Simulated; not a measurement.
C2H6OS, charge -1, doublet, at the geometry of the source list (a state made from the parent by changing its charge; the spin is typed, not shown lowest) (a gas-phase anion, which may not be bound at this level). Base run: CCSD(T)/6-31G*.

The input:
Input:
```yaml
crystal:
  periodic: [false, false, false]
  atoms:
    - {symbol: C, position_ang: [-1.28830000, 0.15540000, -0.46690000]}
    - {symbol: S, position_ang: [-0.07740000, -1.06060000, 0.22600000]}
    - {symbol: C, position_ang: [1.37230000, 0.08370000, 0.10760000]}
    - {symbol: O, position_ang: [-0.38780000, -1.16770000, 1.65000000]}
    - {symbol: H, position_ang: [-2.27000000, -0.30610000, -0.43540000]}
    - {symbol: H, position_ang: [-1.01340000, 0.37560000, -1.49180000]}
    - {symbol: H, position_ang: [-1.28760000, 1.05350000, 0.14070000]}
    - {symbol: H, position_ang: [1.16740000, 0.98730000, 0.67080000]}
    - {symbol: H, position_ang: [2.22850000, -0.42740000, 0.53590000]}
    - {symbol: H, position_ang: [1.55620000, 0.30630000, -0.93700000]}
basis:
  gaussian:
    orbitals: 6-31G*
total_charge: -1
magnetization: {spin_polarized: true, initial_magnetization: 1}
correlation: {method: ccsd_t}
```

The base run was repeated with changes; each row names its change, and settings that it needs were set with it.

| change | ΔE vs base (mEh) | MP2 correlation (Eh) | CC correlation without the perturbative part (Eh) | basis functions | core-seconds (rough) | outcome |
|---|---|---|---|---|---|---|
| base | 0.000 | -0.58115 | -0.62157 | 76 | 100 | converged |
| diis_vectors = 4 | 0.000 | -0.58115 | -0.62157 | 76 | 100 | converged |
| diis_vectors = 2 | 0.000 | -0.58115 | -0.62157 | 76 | 200 | converged |
| electrons = outside_noble_gas | 0.000 | -0.58115 | -0.62157 | 76 | 100 | converged |
| lower_state_search = off | 0.001 | -0.58115 | -0.62157 | 76 | 30 | converged |
| electrons = all | - | - | - | - | - | cut at the time limit |
| fitting = cc-pVTZ-JKFIT (mean field), cc-pVTZ-RIFIT (correlation) | 0.148 | -0.58110 | -0.62156 | 76 | 100 | converged |

A gas-phase anion may not be bound at this level; its values then depend on the basis.
